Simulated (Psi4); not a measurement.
# SiH2S2 (SMILES S[Si]S) at MP3/def2-SVPD

Aim: the vertical ionisation energy of SiH2S2 at MP3/def2-SVPD, from 2 runs. 

The calculation is run with Psi4 1.11.

2 further runs of the same task are left out: 2 set aside as unsound or not needed.

## Step 1: Starting point

The species is SiH2S2 (5 atoms), meant as a singlet with charge 0. SMILES: `S[Si]S`. Geometry: relaxed at PBE0-D4/def2-TZVP. This is one conformer, not always the lowest.

Bond lengths: S1–Si2 2.140 Å, Si2–S3 2.145 Å, S1–H4 1.344 Å, S3–H5 1.346 Å. Angles: S1–Si2–S3 98.2°, Si2–S1–H4 94.8°, Si2–S3–H5 101.2°.

## Step 2: The energy at MP3/def2-SVPD

File h2s2si.json:

```json
{
 "schema_name": "qcschema_input",
 "schema_version": 1,
 "molecule": {
  "schema_name": "qcschema_molecule",
  "schema_version": 2,
  "symbols": ["S", "Si", "S", "H", "H"],
  "geometry": [-1.21074753, -1.93470161, -1.02271978, -1.23814856, 1.83095564, 0.44937687, 2.69569432, 2.111391, 1.38743692, -3.69384766, -1.96947257, -1.55921303, 3.54153573, -0.17744528, 0.66688435],
  "molecular_charge": 0,
  "molecular_multiplicity": 1,
  "fix_symmetry": "c1",
  "fix_com": true,
  "fix_orientation": true
 },
 "driver": "energy",
 "model": {
  "method": "mp3",
  "basis": "def2-SVPD"
 },
 "keywords": {
  "puream": true,
  "e_convergence": 1e-09,
  "d_convergence": 1e-08,
  "scf_type": "pk",
  "num_frozen_docc": 15,
  "mp_type": "conv"
 }
}
```

Run with:

```
$ psi4 --qcschema h2s2si.json -n 1 --memory 1600MB
```

stdout, shortened:

```text
[...]
  Running in c1 symmetry.
[...]
  Nuclear repulsion =  175.698373813974513
[...]
  Multiplicity = 1
[...]
  Nalpha       = 24
  Nbeta        = 24
[...]
    Number of basis functions: 94
[...]
   @RHF iter   1: -1084.81041419490793   -4.05578e-01   2.49659e-03 ADIIS/DIIS
[...]
   @RHF iter  12: -1084.85941834061487   -6.82121e-13   4.83743e-09 DIIS
[...]
    Orbital Energies [Eh]
    ---------------------
    Doubly Occupied:
       1A    -91.944150     2A    -91.939135     3A    -68.813858
       4A     -8.977736     5A     -8.972756     6A     -6.665217
       7A     -6.664312     8A     -6.662837     9A     -6.660472
      10A     -6.659147    11A     -6.657927    12A     -6.179969
      13A     -4.285629    14A     -4.285477    15A     -4.284290
      16A     -1.005277    17A     -0.962562    18A     -0.649368
      19A     -0.583834    20A     -0.517982    21A     -0.445279
      22A     -0.429365    23A     -0.382411    24A     -0.349067
[...]
  @RHF Final Energy: -1084.85941834061487
   => Energetics <=
    Nuclear Repulsion Energy =            175.6983738139745128
    One-Electron Energy =               -1851.1594722136378550
    Two-Electron Energy =                 590.6016800590483626
    Total Energy =                      -1084.8594183406148659
[...]
 Multipole Moments:
 ------------------------------------------------------------------------------------
     Multipole            Electronic (a.u.)      Nuclear  (a.u.)        Total (a.u.)
 ------------------------------------------------------------------------------------
 L = 1.  Multiply by 2.5417464519 to convert [e a0] to [Debye]
 Dipole X            :         -6.6010025            6.2727569           -0.3282456
 Dipole Y            :        -26.5691056           26.3134913           -0.2556142
 Dipole Z            :        -11.4038999           11.2344217           -0.1694782
 Magnitude           :                                                    0.4492289
[...]
	SCS-MP2 Total Energy (a.u.)        : -1085.22360850992368
	SOS-MP2 Total Energy (a.u.)        : -1085.22170928490937
[...]
	SOS-PI-MP2 Total Energy (a.u.)     : -1085.24957781908597
[...]
	MP2 Total Energy (a.u.)            : -1085.22740695995230
[...]
	SCS-MP3 Total Energy (a.u.)        : -1085.23348799346832
[...]
	MP3 Total Energy (a.u.)            : -1085.26692489413108
[...]
```

The result, in JSON:

```text
{
 "driver": "energy",
 "model": {
  "method": "mp3",
  "basis": "def2-SVPD"
 },
 "success": true,
 "return_result": -1085.266924894131,
 "properties": {
  "calcinfo_nbasis": 94,
  "calcinfo_nmo": 94,
  "calcinfo_nalpha": 24,
  "calcinfo_nbeta": 24,
  "calcinfo_natom": 5,
  "nuclear_repulsion_energy": 175.6983738139745,
  "return_energy": -1085.266924894131,
  "scf_one_electron_energy": -1851.1594722136379,
  "scf_two_electron_energy": 590.6016800590484,
  "scf_dipole_moment": [-0.32824558204877263, -0.25561422186518357, -0.1694781864573045],
  "scf_total_energy": -1084.8594183406149,
  "scf_iterations": 12,
  "mp2_same_spin_correlation_energy": -0.08930327757229707,
  "mp2_opposite_spin_correlation_energy": -0.2786853417650571,
  "mp2_singles_energy": 0.0,
  "mp2_doubles_energy": -0.36798861933735416,
  "mp2_correlation_energy": -0.36798861933743865,
  "mp2_total_energy": -1085.2274069599523
 }
}
```

Wall time 9.9 s (1 thread of Intel Xeon Platinum 8223CL at 3.00GHz (Skylake/Cascade Lake), shared host); peak memory 0.65 GiB.

## Step 3: The doublet cation at the same level

File h2s2si.py:

```python
import psi4

psi4.set_memory('1600 MB')
psi4.set_num_threads(1)
psi4.core.set_output_file('psi4.out', False)

molecule = psi4.geometry("""
1 2
S     -1.21074753    -1.93470161    -1.02271978
Si    -1.23814856     1.83095564     0.44937687
S      2.69569432     2.11139100     1.38743692
H     -3.69384766    -1.96947257    -1.55921303
H      3.54153573    -0.17744528     0.66688435
units bohr
symmetry c1
""")

options = {'basis': 'def2-SVPD', 'reference': 'uhf', 'puream': True, 'e_convergence': 1e-09, 'd_convergence': 1e-08, 'scf_type': 'pk', 'num_frozen_docc': 15, 'maxiter': 200, 'mp_type': 'conv'}
psi4.set_options(options)

E = psi4.energy("mp3", molecule=molecule)
print(f'total energy {E:.8f} hartree = {E * 27.211386:.5f} eV')
```

Run with:

```
$ python h2s2si.py
```

psi4.out, shortened:

```text
[...]
  Running in c1 symmetry.
[...]
  Nuclear repulsion =  175.698373813974484
[...]
  Multiplicity = 2
[...]
  Nalpha       = 24
  Nbeta        = 23
[...]
    Number of basis functions: 94
[...]
   @UHF iter   1: -1084.45475468012705   -4.99197e-02   3.22238e-03 ADIIS/DIIS
[...]
   @UHF iter  18: -1084.54983408217799   -4.54747e-12   4.64630e-09 DIIS
[...]
   @S^2 Observed:                7.666171679E-01
[...]
  @UHF Final Energy: -1084.54983408217799
   => Energetics <=
    Nuclear Repulsion Energy =            175.6983738139744844
    One-Electron Energy =               -1839.9356684717743065
    Two-Electron Energy =                 579.6874605756217989
    Total Energy =                      -1084.5498340821779948
  UHF NO Occupations:
  HONO-2 :   22  A 1.9989519
  HONO-1 :   23  A 1.9941368
[...]
 Multipole Moments:
 ------------------------------------------------------------------------------------
     Multipole            Electronic (a.u.)      Nuclear  (a.u.)        Total (a.u.)
 ------------------------------------------------------------------------------------
 L = 1.  Multiply by 2.5417464519 to convert [e a0] to [Debye]
 Dipole X            :         -1.0321497           -0.2084042           -1.2405540
 Dipole Y            :          1.9862824           -1.6423088            0.3439736
 Dipole Z            :          0.5624555           -0.6886525           -0.1261970
 Magnitude           :                                                    1.2935291
[...]
	SCS-MP2 Total Energy (a.u.)        : -1084.88922974872139
	SOS-MP2 Total Energy (a.u.)        : -1084.88686667622460
[...]
	SOS-PI-MP2 Total Energy (a.u.)     : -1084.91279226038205
[...]
	MP2 Total Energy (a.u.)            : -1084.89395589371452
[...]
	SCS-MP3 Total Energy (a.u.)        : -1084.89829452837262
[...]
	MP3 Total Energy (a.u.)            : -1084.93021501231920
[...]
```

The script printed:

```text
total energy -1084.93021501 hartree = -29522.45486 eV
```

Run time: 17 s. Hardware: 1 thread of Intel Xeon Platinum 8223CL at 3.00GHz (Skylake/Cascade Lake), shared host; peak memory 0.69 GiB.

## Step 4: What came out

Level: MP3/def2-SVPD, 15 core orbitals frozen.

| quantity | value |
| --- | --- |
| singlet SiH2S2: total energy | -1085.26692 Eh |
| singlet SiH2S2: HOMO energy (Hartree–Fock orbitals) | -9.50 eV |
| singlet SiH2S2: LUMO energy (Hartree–Fock orbitals) | 0.86 eV |
| singlet SiH2S2: HOMO–LUMO gap (Hartree–Fock orbitals) | 10.35 eV |
| singlet SiH2S2: correlation energy (15 core orbitals frozen) | -407.5 mEh |
| doublet cation: total energy | -1084.93022 Eh |
| doublet cation: HOMO energy (Hartree–Fock orbitals) (highest over α and β) | -15.84 eV |
| doublet cation: LUMO energy (Hartree–Fock orbitals) (lowest over α and β) | -7.42 eV |
| doublet cation: correlation energy (15 core orbitals frozen) | -380.4 mEh |
| doublet cation: ⟨S²⟩ of the reference determinant | 0.767 |
| vertical ionisation energy (to the doublet cation) | 9.162 eV |

In words: Removing an electron at fixed nuclei costs 9.16 eV (884 kJ/mol).
